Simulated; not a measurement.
System: 1T (CdI2-type) CdI₂. Method: r²SCAN (PAW).

Run with plane-wave cutoff 560 eV, 12×12×6 k mesh (along the axes of the cell as run), Fermi–Dirac smearing 0.01 eV, scalar-relativistic PAW data made under PBE.

Cell (measured lattice):

```yaml
crystal:
  lattice:
    - [2.12200, -3.67541, 0.00000]
    - [-4.24400, 0.00000, 0.00000]
    - [0.00000, 0.00000, 6.85900]
  atoms:
    - { symbol: Cd, position: [0.00000, 0.00000, 0.00000] }
    - { symbol: I, position: [0.33333, 0.66667, 0.24920] }
    - { symbol: I, position: [0.66667, 0.33333, 0.75080] }
```

### Question
What does this level give for the band gap, smallest direct gap on the k points sampled and direct gap at Γ?

### Answer

- band gap: 2.80 eV
- smallest direct gap on the k points sampled: 3.18 eV
- direct gap at Γ: 3.24 eV

Note: cell and atoms aren't relaxed at this level (largest force component 0.05 eV/Å, pressure 1.1 GPa).

Spin–orbit coupling is not included; with these elements it can move the gap by several tenths of an eV or more.

The computed numbers hold no vibrational or temperature effects.

The program is a code for electronic structure.
